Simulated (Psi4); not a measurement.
# Li2 (lithium dimer) at 6 levels

Aim: a comparison of 6 runs (HF/STO-3G, HF/def2-SVP, HF/6-31G*, B3LYP/6-31G, B3LYP/6-31G*, OREMP2/cc-pVDZ) of Li2 (lithium dimer). 

The calculation is run with Psi4 1.11.

5 further runs of the same task are left out: 5 set aside as unsound or not needed.

## (1) The molecule

The species is Li2 (2 atoms), meant as a singlet with charge 0. As SMILES, `[Li][Li]`. Geometry: the measured bond length.

Bond lengths: Li1–Li2 2.673 Å.

## (2) A single-point energy at HF/STO-3G (run 1)

Contents of li2.py:

```python
import psi4

psi4.set_memory(1600000000)
psi4.set_num_threads(1)
psi4.core.set_output_file('output.dat', False)

geom = psi4.geometry("""
Li
Li 1 2.6729
units angstrom
symmetry c1
""")

options = {'basis': 'STO-3G', 'puream': True, 'e_convergence': 1e-09, 'd_convergence': 1e-08, 'scf_type': 'pk'}
psi4.set_options(options)

e_tot, wfn = psi4.energy("scf", return_wfn=True)
print(f'total energy {e_tot:.8f} hartree = {e_tot * 27.211386:.5f} eV')
for k, v in sorted(psi4.core.scalar_variables().items()):
    print(f'{k:45s} {v:18.10f}')
```

Launch:

```sh
$ python li2.py
```

output.dat:

```text
[...]
  Running in c1 symmetry.
[...]
  Nuclear repulsion =    1.781808109555165
[...]
  Multiplicity = 1
[...]
  Nalpha       = 3
  Nbeta        = 3
[...]
    Number of basis functions: 10
[...]
   @RHF iter   1:   -14.63730664952608   -3.43274e-01   2.50181e-03 ADIIS/DIIS
[...]
   @RHF iter   6:   -14.63872499635148   -3.51719e-13   2.44186e-09 DIIS
[...]
    Orbital Energies [Eh]
    ---------------------
    Doubly Occupied:
       1A     -2.330098     2A     -2.330078     3A     -0.149442
    Virtual:
       4A      0.082793     5A      0.133714     6A      0.133714
       7A      0.157650     8A      0.240493     9A      0.240493
      10A      0.468564
    Final Occupation by Irrep:
              A
    DOCC [     3 ]
    NA   [     3 ]
[...]
  @RHF Final Energy:   -14.63872499635148
   => Energetics <=
    Nuclear Repulsion Energy =              1.7818081095551650
    One-Electron Energy =                 -23.2218307799068242
    Two-Electron Energy =                   6.8012976740001765
    Total Energy =                        -14.6387249963514829
[...]
 Multipole Moments:
 ------------------------------------------------------------------------------------
     Multipole            Electronic (a.u.)      Nuclear  (a.u.)        Total (a.u.)
 ------------------------------------------------------------------------------------
 L = 1.  Multiply by 2.5417464519 to convert [e a0] to [Debye]
 Dipole X            :          0.0000000            0.0000000            0.0000000
 Dipole Y            :         -0.0000000            0.0000000           -0.0000000
 Dipole Z            :          0.0000000            0.0000000            0.0000000
 Magnitude           :                                                    0.0000000
[...]
```

Standard output:

```text
total energy -14.63872500 hartree = -398.34000 eV
CURRENT ENERGY                                    -14.6387249964
CURRENT REFERENCE ENERGY                          -14.6387249964
DD SOLVATION ENERGY                                 0.0000000000
HF KINETIC ENERGY                                  14.8146960037
HF POTENTIAL ENERGY                               -29.4534210001
HF TOTAL ENERGY                                   -14.6387249964
HF VIRIAL RATIO                                     1.9881218617
NUCLEAR REPULSION ENERGY                            1.7818081096
ONE-ELECTRON ENERGY                               -23.2218307799
PCM POLARIZATION ENERGY                             0.0000000000
PE ENERGY                                           0.0000000000
SCF ITERATION ENERGY                              -14.6387249964
SCF ITERATIONS                                      6.0000000000
SCF TOTAL ENERGY                                  -14.6387249964
TWO-ELECTRON ENERGY                                 6.8012976740
```

It took 2.1 s on 1 thread of AMD EPYC 7R43 (Zen 3), shared host; peak memory 0.17 GiB.

## (3) Energy and gradient at HF/def2-SVP (run 2)

Contents of li2.xyz:

```xyz
2
Li2
Li     0.000000     0.000000     0.000000
Li     0.000000     0.000000     2.672900
```

Contents of li2.py:

```python
import psi4

psi4.set_memory('1600 MB')
psi4.set_num_threads(1)
psi4.core.set_output_file('li2.out', False)

with open('li2.xyz') as f:
    atoms = ''.join(f.readlines()[2:])
m = psi4.geometry('0 1\n' + atoms + 'symmetry c1')

psi4.set_options({
    'puream': True,
    'e_convergence': 1e-09,
    'd_convergence': 1e-08,
    'scf_type': 'pk',
})

e_tot, wfn = psi4.gradient("scf/def2-SVP", return_wfn=True)
psi4.oeprop(wfn, "QUADRUPOLE", "DIPOLE", "MAYER_INDICES", title="SCF")
print('gradient / Eh bohr^-1')
print(e_tot.np.round(6))
print(f'energy = {wfn.energy():.10f} Eh')
```

Launch:

```sh
$ python li2.py
```

li2.out:

```text
[...]
  Running in c1 symmetry.
[...]
  Nuclear repulsion =    1.781808109555165
[...]
  Multiplicity = 1
[...]
  Nalpha       = 3
  Nbeta        = 3
[...]
    Number of basis functions: 18
[...]
   @RHF iter   1:   -14.85309372175983   -2.83889e-01   2.12637e-03 ADIIS/DIIS
[...]
   @RHF iter   8:   -14.85530075420035   -1.93623e-13   1.34824e-09 DIIS
[...]
    Orbital Energies [Eh]
    ---------------------
    Doubly Occupied:
       1A     -2.452152     2A     -2.451848     3A     -0.179051
    Virtual:
       4A      0.008547     5A      0.065781     6A      0.083009
       7A      0.083009     8A      0.121608     9A      0.127896
      10A      0.161954    11A      0.161954    12A      0.287313
      13A      0.717864    14A      0.717864    15A      0.733380
      16A      0.734145    17A      0.734145    18A      0.783501
    Final Occupation by Irrep:
              A
[...]
  @RHF Final Energy:   -14.85530075420035
   => Energetics <=
    Nuclear Repulsion Energy =              1.7818081095551650
    One-Electron Energy =                 -23.1081158696540996
    Two-Electron Energy =                   6.4710070058985867
    Total Energy =                        -14.8553007542003481
[...]
  -Total Gradient:
     Atom            X                  Y                   Z
    ------   -----------------  -----------------  -----------------
       1       -0.000000000020     0.000000000421     0.005682710159
       2        0.000000000020    -0.000000000421    -0.005682710159
[...]
```

On the terminal:

```text
gradient / Eh bohr^-1
[[-0.        0.        0.005683]
 [ 0.       -0.       -0.005683]]
energy = -14.8553007542 Eh
```

Run time: 2.3 s. Hardware: 1 thread of AMD EPYC 7R43 (Zen 3), shared host; peak memory 0.18 GiB.

Runs 3 to 5 aren't shown in full; the table further down has their settings and results.

## (4) Energy and gradient at OREMP2/cc-pVDZ (run 6)

li2.xyz is that of step 3.

Contents of li2.py:

```python
import psi4

psi4.set_memory('1600 MB')
psi4.set_num_threads(1)
psi4.set_output_file('run.log', False)

with open('li2.xyz') as f:
    atoms = ''.join(f.readlines()[2:])
mol = psi4.geometry('0 1\n' + atoms + 'symmetry c1\nno_reorient\nno_com')

psi4.set_options(dict(basis='cc-pVDZ', reference='uhf', scf_type='pk', cc_type='conv'))

e_tot = psi4.gradient("oremp2")
print('gradient / Eh bohr^-1')
print(e_tot.np.round(6))
for k, v in sorted(psi4.core.scalar_variables().items()):
    print(f'{k:45s} {v:18.10f}')
```

Launch:

```sh
$ python li2.py
```

run.log:

```text
[...]
  Running in c1 symmetry.
[...]
  Nuclear repulsion =    1.781808109555165
[...]
  Multiplicity = 1
[...]
  Nalpha       = 3
  Nbeta        = 3
[...]
    Number of basis functions: 28
[...]
   @UHF iter   1:   -14.86598682570170   -2.17314e-01   1.42920e-03 ADIIS/DIIS
[...]
   @UHF iter  10:   -14.86948195067356   -8.88178e-15   1.95344e-11 DIIS
[...]
   @S^2 Observed:                2.664535259E-15
[...]
  @UHF Final Energy:   -14.86948195067356
   => Energetics <=
    Nuclear Repulsion Energy =              1.7818081095551650
    One-Electron Energy =                 -23.1505997259587275
    Two-Electron Energy =                   6.4993096657299994
    Total Energy =                        -14.8694819506735634
  UHF NO Occupations:
  HONO-2 :    1  A 2.0000000
  HONO-1 :    2  A 2.0000000
[...]
 Multipole Moments:
 ------------------------------------------------------------------------------------
     Multipole            Electronic (a.u.)      Nuclear  (a.u.)        Total (a.u.)
 ------------------------------------------------------------------------------------
 L = 1.  Multiply by 2.5417464519 to convert [e a0] to [Debye]
 Dipole X            :         -0.0000000            0.0000000           -0.0000000
 Dipole Y            :         -0.0000000            0.0000000           -0.0000000
 Dipole Z            :        -15.1531469           15.1531469            0.0000000
 Magnitude           :                                                    0.0000000
[...]
	SCS-MP2 Total Energy (a.u.)        :   -14.89346998392766
	SOS-MP2 Total Energy (a.u.)        :   -14.89542973442782
	SCSN-MP2 Total Energy (a.u.)       :   -14.86967326020365
[...]
	SOS-PI-MP2 Total Energy (a.u.)     :   -14.89742571779353
[...]
	MP2 Total Energy (a.u.)            :   -14.88955048292733
[...]
```

Standard output:

```text
gradient / Eh bohr^-1
[[ 0.       0.       0.00146]
 [-0.      -0.      -0.00146]]
CURRENT CORRELATION ENERGY                         -0.0308715059
CURRENT ENERGY                                    -14.9003534566
CURRENT REFERENCE ENERGY                          -14.8694819507
DD SOLVATION ENERGY                                 0.0000000000
HF KINETIC ENERGY                                  14.9323999418
HF POTENTIAL ENERGY                               -29.8018818925
HF TOTAL ENERGY                                   -14.8694819507
HF VIRIAL RATIO                                     1.9957864783
MP2 CORRELATION ENERGY                             -0.0200685323
MP2 DOUBLES ENERGY                                 -0.0200685323
MP2 OPPOSITE-SPIN CORRELATION ENERGY               -0.0199598337
MP2 SAME-SPIN CORRELATION ENERGY                   -0.0001086986
MP2 SINGLES ENERGY                                  0.0000000000
MP2 TOTAL ENERGY                                  -14.8895504829
NUCLEAR REPULSION ENERGY                            1.7818081096
ONE-ELECTRON ENERGY                               -23.1505997260
OREMP2 CORRELATION ENERGY                          -0.0308715059
OREMP2 OPPOSITE-SPIN CORRELATION ENERGY            -0.0308729307
OREMP2 REFERENCE CORRECTION ENERGY                  0.0001060962
OREMP2 SAME-SPIN CORRELATION ENERGY                -0.0001046716
OREMP2 TOTAL ENERGY                               -14.9003534566
PCM POLARIZATION ENERGY                             0.0000000000
PE ENERGY                                           0.0000000000
SCF ITERATION ENERGY                              -14.8694819507
SCF ITERATIONS                                     10.0000000000
SCF TOTAL ENERGY                                  -14.8694819507
SCS(N)-MP2 CORRELATION ENERGY                      -0.0001913095
SCS(N)-MP2 TOTAL ENERGY                           -14.8696732602
SCS-MP2 CORRELATION ENERGY                         -0.0239880333
SCS-MP2 TOTAL ENERGY                              -14.8934699839
SCS-MP2-VDW CORRELATION ENERGY                     -0.0256029364
SCS-MP2-VDW TOTAL ENERGY                          -14.8950848871
SOS-MP2 CORRELATION ENERGY                         -0.0259477838
SOS-MP2 TOTAL ENERGY                              -14.8954297344
SOS-PI-MP2 CORRELATION ENERGY                      -0.0279437671
SOS-PI-MP2 TOTAL ENERGY                           -14.8974257178
TWO-ELECTRON ENERGY                                 6.4993096657
```

It took 7.8 s on 1 thread of AMD EPYC 7R43 (Zen 3), shared host; peak memory 0.23 GiB.

## (5) All runs side by side

| run | level | task | integration grid | energy (Eh) | dipole moment (D) | HOMO energy (eV) | LUMO energy (eV) | wall time |
| --- | --- | --- | --- | --- | --- | --- | --- | --- |
| 1 | HF/STO-3G | energy | – | -14.638725 | 0.00 | -4.07 | 2.25 | 2.1 s |
| 2 | HF/def2-SVP | gradient | – | -14.855301 | 0.00 | -4.87 | 0.23 | 2.3 s |
| 3 | HF/6-31G* (spherical functions) | energy | – | -14.865877 | 0.00 | -4.84 | 0.47 | 2.3 s |
| 4 | B3LYP/6-31G | gradient | 99 radial × 590 angular | -15.013781 | 0.00 | -3.60 | -1.34 | 3.9 s |
| 5 | B3LYP/6-31G* (spherical functions) | energy | 99 radial × 590 angular | -15.013967 | 0.00 | -3.60 | -1.35 | 4.2 s |
| 6 | OREMP2/cc-pVDZ | gradient | – | -14.900353 | – | -4.91 | 0.23 | 7.8 s |

## (6) Outcome

```
                                    quantity         value
                         run 6: total energy  -14.90035 Eh
  run 6: HOMO energy (Hartree–Fock orbitals)      -4.91 eV
  run 6: LUMO energy (Hartree–Fock orbitals)       0.23 eV
run 6: HOMO–LUMO gap (Hartree–Fock orbitals)       5.13 eV
                   run 6: correlation energy     -30.9 mEh
             run 6: largest force on an atom    0.075 eV/Å
```

What this shows: Over runs 1, 2, 3, 4, 5 the HOMO–LUMO gap runs from 2.25 eV (B3LYP/6-31G*) to 6.32 eV (HF/STO-3G). The two ends differ in method and basis. In run 1 the basis is minimal, so the values are rough. All runs together took 23 s, the longest 7.8 s.
